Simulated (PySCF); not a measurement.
Gas-phase reaction: 4 C2H2 (acetylene) + 3 C4H8 (1-butene) ⇌ 4 C5H8 (cyclic)

Method: PySCF energies plus ideal-gas RRHO corrections (1 bar). The comparison is the NASA 1993 polynomial table, which mixes measured and estimated data. S°(298 K) at PBE0/def2-TZVP differs from the NASA 1993 table for C4H8 (1-butene) (-15 J/mol/K); whether the harmonic model or the table's entry is off was not settled. † marks an energy on the PBE0/def2-TZVP geometry and frequencies; other levels use their own. MP2 freezes the core. 6-31G* has spherical d functions here. All species are closed-shell singlets. B3LYP is the form with VWN-RPA correlation. MP2 isn't extrapolated to the basis-set limit; its ΔH°(298 K) is -851.3 kJ in def2-SVP and -807.7 kJ in def2-TZVPP. The harmonic model lacks anharmonicity and excited electronic states, which grow with temperature; levels with a mode under 35 cm⁻¹ are left out. Internal rotation in C4H8 (1-butene) is treated as a harmonic vibration of one conformer, which makes the entropy rough. The table's entry may be an old estimate for C5H8 (cyclic) (not checked at source).

log10 K (1 bar standard state):

```json
[
 {"T (K)": "500", "table": "51.1", "B3LYP/6-31G*": "60.7", "BLYP/def2-TZVP†": "37.5", "HF/6-31G*": "54.9", "HF/def2-TZVP†": "43.9", "MP2/def2-TZVPP†": "56.7"},
 {"T (K)": "800", "table": "20.0", "B3LYP/6-31G*": "26.6", "BLYP/def2-TZVP†": "12.3", "HF/6-31G*": "23.3", "HF/def2-TZVP†": "16.3", "MP2/def2-TZVPP†": "24.3"},
 {"T (K)": "1200", "table": "2.7", "B3LYP/6-31G*": "7.7", "BLYP/def2-TZVP†": "-1.8", "HF/6-31G*": "5.6", "HF/def2-TZVP†": "0.9", "MP2/def2-TZVPP†": "6.2"},
 {"T (K)": "1400", "table": "-2.2", "B3LYP/6-31G*": "2.3", "BLYP/def2-TZVP†": "-5.7", "HF/6-31G*": "0.6", "HF/def2-TZVP†": "-3.4", "MP2/def2-TZVPP†": "1.1"},
 {"T (K)": "2500", "table": "-14.8", "B3LYP/6-31G*": "-11.7", "BLYP/def2-TZVP†": "-16.0", "HF/6-31G*": "-12.4", "HF/def2-TZVP†": "-14.7", "MP2/def2-TZVPP†": "-12.1"}
]
```
Ten kJ in ΔG° is worth 1.04 decades in K at 500 K and 0.21 at 2500 K.
